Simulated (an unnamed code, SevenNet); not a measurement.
For InSe (R3m, No. 160), the machine-learned potential SevenNet-l3i5 (trained on PBE and PBE+U data) gives:

| Property | Result |
|---|---|
| equilibrium lattice constant a | 4.092 Å |
| lattice parameter c | 29.372 Å |

Task: What does PBE-D4 in the unnamed code (plane waves, PAW) give for the same quantities?

Result: 
- lattice constant a: 4.034 Å (shrinks by 1.4 %)
- lattice parameter c: 24.847 Å (decreases by 15 %)

Changes are worked out from the printed values.

Unless a cell is named, each level is at its own relaxed cell (SevenNet-l3i5 35.50, PBE-D4 29.18 Å³/atom).

The unnamed code's density-functional and Hartree–Fock values are scalar-relativistic unless marked +SOC, with PAW data made under PBE.

The unnamed code is an electronic-structure program.
